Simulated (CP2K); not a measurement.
# BNH3Cl (SMILES NBCl): MP2/pob-TZVP-rev2 (ngrids 4)

What is the vertical electron affinity of BNH3Cl at MP2/pob-TZVP-rev2 (ngrids 4)? 

The calculation is run with CP2K 2026.2.

4 further runs of the same task are left out: 2 that didn't finish, 2 set aside as unsound or not needed. Runs told in other sessions of the task aren't counted.

### 1 The molecule

BNH3Cl has 6 atoms, charge 0, and is taken as a singlet. As SMILES, `NBCl`. Geometry: relaxed at PBE0-D4/def2-TZVP.

Bond lengths: N1–B2 1.383 Å, B2–Cl3 1.768 Å, N1–H4 1.005 Å, N1–H5 1.006 Å, B2–H6 1.191 Å. Angles: N1–B2–Cl3 119.7°, N1–B2–H6 121.5°, Cl3–B2–H6 118.8°, B2–N1–H4 122.2°, B2–N1–H5 123.2°, H4–N1–H5 114.6°.

### 2 The energy at MP2/pob-TZVP-rev2 (ngrids 4)

File molecule.pdb:

```
HETATM    1 N    MOL A   1      -0.396  -0.008  -0.658  1.00  0.00           N
HETATM    2 B    MOL A   1       0.370  -0.159   0.484  1.00  0.00           B
HETATM    3 Cl   MOL A   1       0.530   1.189   1.616  1.00  0.00          CL
HETATM    4 H    MOL A   1      -0.512  -0.749  -1.327  1.00  0.00           H
HETATM    5 H    MOL A   1      -0.879   0.844  -0.888  1.00  0.00           H
HETATM    6 H    MOL A   1       0.929  -1.182   0.727  1.00  0.00           H
END
```

File run.inp:

```
&GLOBAL
    PROJECT run
    RUN_TYPE ENERGY
    PRINT_LEVEL MEDIUM
&END

&FORCE_EVAL
    METHOD QS
    &DFT
        BASIS_SET_FILE_NAME BASIS_pob
        POTENTIAL_FILE_NAME POTENTIAL
        &QS
            METHOD GAPW
            EPS_DEFAULT 1.0E-10
        &END
        &MGRID
            CUTOFF 220
            REL_CUTOFF 60
            NGRIDS 4
        &END
        &POISSON
            PERIODIC NONE
            POISSON_SOLVER WAVELET
        &END
        &SCF
            SCF_GUESS ATOMIC
            EPS_SCF 5.0E-07
            MAX_SCF 150
            ADDED_MOS 5
            &DIAGONALIZATION
                ALGORITHM STANDARD
            &END
            &MIXING
                METHOD DIRECT_P_MIXING
                ALPHA 0.4
            &END
        &END
        &XC
            &XC_FUNCTIONAL NONE
            &END
            &HF
                FRACTION 1
                &SCREENING
                    EPS_SCHWARZ 1.0E-09
                &END
                &MEMORY
                    MAX_MEMORY 1050
                &END
            &END
            &WF_CORRELATION
                &MP2
                    METHOD DIRECT_CANONICAL
                &END
                MEMORY 900
            &END
        &END
        &PRINT
            &MOMENTS
                PERIODIC F
                REFERENCE COM
                MAX_MOMENT 1
            &END
            &MO ON
                ENERGIES T
                OCCUPATION_NUMBERS T
                NDIGITS 6
                &EACH
                    QS_SCF 0
                &END
                ADD_LAST NUMERIC
            &END
            &HIRSHFELD OFF
            &END
        &END
    &END
    &SUBSYS
        &CELL
            ABC 12.9 12.9 12.9
            PERIODIC NONE
        &END
        &TOPOLOGY
            COORD_FILE_NAME molecule.pdb
            COORD_FILE_FORMAT PDB
            CONN_FILE_FORMAT OFF
            &CENTER_COORDINATES
            &END
        &END
        &KIND N
            BASIS_SET pob-TZVP-rev2
            POTENTIAL ALL
        &END
        &KIND B
            BASIS_SET pob-TZVP-rev2
            POTENTIAL ALL
        &END
        &KIND Cl
            BASIS_SET pob-TZVP-rev2
            POTENTIAL ALL
        &END
        &KIND H
            BASIS_SET pob-TZVP-rev2
            POTENTIAL ALL
        &END
    &END
&END
```

The run is started by

```
OMP_NUM_THREADS=1 cp2k.psmp -i run.inp -o run.out
```

What it wrote:

```text
CP2K| version string:                                       CP2K version 2026.2
[...]
 GLOBAL| Method name                                                        CP2K
[...]
 GLOBAL| Run type                                                         ENERGY
[...]
 DFT| Spin restricted Kohn-Sham (RKS) calculation                            RKS
 DFT| Multiplicity                                                             1
[...]
 DFT| Charge                                                                   0
[...]
 QS| Method:                                                                GAPW
[...]
 QS| Density cutoff [a.u.]:                                                110.0
[...]
 QS| Relative density cutoff [a.u.]:                                        30.0
[...]
                             - Atoms:                                          6
[...]
                             - Spherical basis functions:                     76
[...]
 Number of electrons:                                                         32
[...]
     1 P_Mix/Diag. 0.40E+00    4.1     1.80607308      -540.9478041631 -5.41E+02
[...]
    16 DIIS/Diag.  0.47E-06    0.5     0.00000019      -540.4663389722 -1.01E-11
  *** SCF run converged in    16 steps ***
[...]
  Overlap energy of the core charge distribution:               0.00001371744461
  Self energy of the core charge distribution:               -267.12576282530893
  Core Hamiltonian energy:                                   -277.97735626845787
  Hartree energy:                                              75.09719645379627
  Exchange-correlation energy:                                  0.00000000000000
  Hartree-Fock Exchange energy:                               -39.22000143022486
[...]
                     Mulliken Population Analysis
 #  Atom  Element  Kind  Atomic population                           Net charge
       1     N        1          7.573669                             -0.573669
       2     B        2          3.993949                              1.006051
       3     CL       3         17.500034                             -0.500034
       4     H        4          0.846350                              0.153650
       5     H        4          0.838394                              0.161606
       6     H        4          1.247604                             -0.247604
 # Total charge                             32.000000                  0.000000
[...]
  Dipole moment [Debye]
    X= -0.1016164E+01 Y= -0.8929340E+00 Z= -0.2225579E+01  Total=      2.6044428
[...]
 ENERGY| Total FORCE_EVAL ( QS ) energy [hartree]           -540.921592133304557
[...]
```

Run time: 15 s. Hardware: 1 thread of AMD EPYC 9R45 (Zen 5), shared host; peak memory 0.76 GiB.

### 3 The doublet anion, same level

molecule.pdb is that of step 2.

File calc.inp:

```
&GLOBAL
 PROJECT_NAME calc
 RUN_TYPE ENERGY
 PRINT_LEVEL MEDIUM
&END
&FORCE_EVAL
 METHOD Quickstep
 &DFT
  BASIS_SET_FILE_NAME BASIS_pob
  POTENTIAL_FILE_NAME POTENTIAL
  CHARGE -1
  MULTIPLICITY 2
  LSD T
  &QS
   METHOD GAPW
   EPS_DEFAULT 1.0E-10
  &END
  &MGRID
   CUTOFF 220
   REL_CUTOFF 60
   NGRIDS 4
  &END
  &POISSON
   PERIODIC NONE
   POISSON_SOLVER WAVELET
  &END
  &SCF
   SCF_GUESS ATOMIC
   EPS_SCF 1.0E-05
   MAX_SCF 40
   &OT ON
    MINIMIZER CG
    PRECONDITIONER FULL_ALL
   &END
   &OUTER_SCF
    EPS_SCF 1.0E-05
    MAX_SCF 5
   &END
  &END
  &XC
   &XC_FUNCTIONAL NONE
   &END
   &HF
    FRACTION 1
    &SCREENING
     EPS_SCHWARZ 1.0E-09
     SCREEN_ON_INITIAL_P F
    &END
    &INTERACTION_POTENTIAL
     POTENTIAL_TYPE COULOMB
    &END
    &MEMORY
     MAX_MEMORY 1050
    &END
   &END
   &WF_CORRELATION
    &MP2
     METHOD DIRECT_CANONICAL
    &END
    MEMORY 900
   &END
  &END
  &PRINT
   &MOMENTS
    PERIODIC F
    REFERENCE COM
    MAX_MOMENT 1
   &END
   &MO_CUBES
    NLUMO 2
    NHOMO -1
    WRITE_CUBE F
   &END
   &HIRSHFELD OFF
   &END
  &END
 &END
 &SUBSYS
  &CELL
   ABC [angstrom] 12.9 12.9 12.9
   PERIODIC NONE
  &END
  &TOPOLOGY
   COORD_FILE_NAME molecule.pdb
   COORD_FILE_FORMAT PDB
   CONN_FILE_FORMAT OFF
   &CENTER_COORDINATES
   &END
  &END
  &KIND N
   BASIS_SET pob-TZVP-rev2
   POTENTIAL ALL
  &END
  &KIND B
   BASIS_SET pob-TZVP-rev2
   POTENTIAL ALL
  &END
  &KIND Cl
   BASIS_SET pob-TZVP-rev2
   POTENTIAL ALL
  &END
  &KIND H
   BASIS_SET pob-TZVP-rev2
   POTENTIAL ALL
  &END
 &END
&END
```

The run is started by

```
OMP_NUM_THREADS=1 cp2k.psmp -i calc.inp > calc.out 2>&1
```

What it wrote, shortened:

```text
CP2K| version string:                                       CP2K version 2026.2
[...]
 GLOBAL| Method name                                                        CP2K
[...]
 GLOBAL| Run type                                                         ENERGY
[...]
 DFT| Spin unrestricted (spin-polarized) Kohn-Sham calculation               UKS
 DFT| Multiplicity                                                             2
[...]
 DFT| Charge                                                                  -1
[...]
 QS| Method:                                                                GAPW
[...]
 QS| Density cutoff [a.u.]:                                                110.0
[...]
 QS| Relative density cutoff [a.u.]:                                        30.0
[...]
                             - Atoms:                                          6
[...]
                             - Spherical basis functions:                     76
[...]
 Number of electrons:                                                         17
[...]
     1 OT CG       0.15E+00    4.1     0.12557386      -530.7334033356 -5.31E+02
[...]
     6 OT CG       0.52E+00    0.7     0.00000477      -540.3144854722 -1.02E-07
  *** SCF run converged in     6 steps ***
[...]
  Overlap energy of the core charge distribution:               0.00001371744461
  Self energy of the core charge distribution:               -267.12576282530893
  Core Hamiltonian energy:                                   -277.42651885082307
  Hartree energy:                                              74.95278933485912
  Exchange-correlation energy:                                  0.00000000000000
  Hartree-Fock Exchange energy:                               -39.52953089189292
[...]
                     Mulliken Population Analysis
 #  Atom  Element  Kind  Atomic population (alpha,beta) Net charge  Spin moment
       1     N        1         3.813601     3.800502    -0.614103     0.013099
       2     B        2         2.773902     1.596916     0.629182     1.176986
       3     CL       3         8.828597     8.850698    -0.679294    -0.022101
       4     H        4         0.464801     0.481360     0.053839    -0.016559
[...]
  Dipole moment [Debye]
    X= -0.1011508E+01 Y=  0.1578052E+01 Z= -0.6175387E+00  Total=      1.9735128
[...]
 HOMO - LUMO gap [eV] :   17.095779
[...]
 ENERGY| Total FORCE_EVAL ( QS ) energy [hartree]           -540.781798127067873
[...]
```

Run time: 70 s. Hardware: 1 thread of AMD EPYC 9R45 (Zen 5), shared host; peak memory 0.8 GiB.

### 4 Results

Level: MP2/pob-TZVP-rev2 (ngrids 4).

| quantity | value |
| --- | --- |
| singlet BNH3Cl: total energy | -540.92159 Eh |
| singlet BNH3Cl: dipole moment (of the density that the program reports) | 2.60 D |
| singlet BNH3Cl: HOMO energy (Hartree–Fock orbitals) | -11.55 eV |
| singlet BNH3Cl: LUMO energy (Hartree–Fock orbitals) | 5.38 eV |
| singlet BNH3Cl: HOMO–LUMO gap (Hartree–Fock orbitals) | 16.92 eV |
| singlet BNH3Cl: correlation energy | -455.3 mEh |
| doublet anion: total energy | -540.78180 Eh |
| doublet anion: HOMO energy (Hartree–Fock orbitals) (highest over α and β) | 2.87 eV |
| doublet anion: LUMO energy (Hartree–Fock orbitals) (lowest over α and β) | 12.57 eV |
| doublet anion: correlation energy | -467.3 mEh |
| doublet anion: ⟨S²⟩ of the reference determinant | 0.764 |
| vertical electron affinity (to the doublet anion) | -3.804 eV |

What this shows: The anion lies 3.80 eV (88 kcal/mol) above the neutral: the electron isn't bound at this level, and such a value depends on the basis. Without diffuse functions anions come out too high. The HOMO (doublet anion) lies at positive energy, 2.87 eV: the electron is unbound at this level or held by a compact basis; values depend on the basis.
